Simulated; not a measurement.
One start relaxed at several levels (unnamed code in def2-TZVP; correlated levels with the program's default frozen cores; the program runs unrestricted): [SiH2]+, multiplicity 2.

```xyz
3

Si     0.0040     0.0152     0.6600
H     -0.0115    -1.1317    -0.3285
H      0.0075     1.1165    -0.3315
```
Charge +1, spin multiplicity 2.

CCSD(T) started from a stationary point reached with PBE0/def2-TZVP. Bonds are judged by distance (1.2 times the sum of covalent radii, 1.32 for bridging hydrogen, 1.5 where pieces are held stiffly; atoms across a flat four-ring of two O, N, S or halogen bridges, and doubly bridged s-block atoms, are not joined).

The multiplicity alone is fixed; the levels may sit in different spatial states.

| level | first stationary point | lowering from it (kcal/mol) | final structure | point group | Si–H bonds (Å) | lowest mode (cm⁻¹) | rough cost (core-s, shared machine) |
|---|---|---|---|---|---|---|---|
| PBE | minimum | 0.0 | same bonds, bent, 120° | C2v | 1.505 | 872 | 5 |
| r2SCAN | minimum | 0.0 | same bonds, bent, 120° | C2v | 1.488 | 901 | 10 |
| B3LYP (VWN5) | minimum | 0.0 | same bonds, bent, 119° | C2v | 1.490 | 908 | 8 |
| PBE0 | minimum | 0.0 | same bonds, bent, 120° | C2v | 1.491 | 899 | 7 |
| CCSD(T) | minimum | 0.0 | same bonds, bent, 120° | C2v | 1.484 | 909 | 20 (from a pre-relaxed start) |

No other multiplicity that converged ends lower.
PBE, r2SCAN, B3LYP (VWN5), PBE0: At the end point <S²> = 0.75.
CCSD(T): At the end point <S²> of the reference = 0.76.
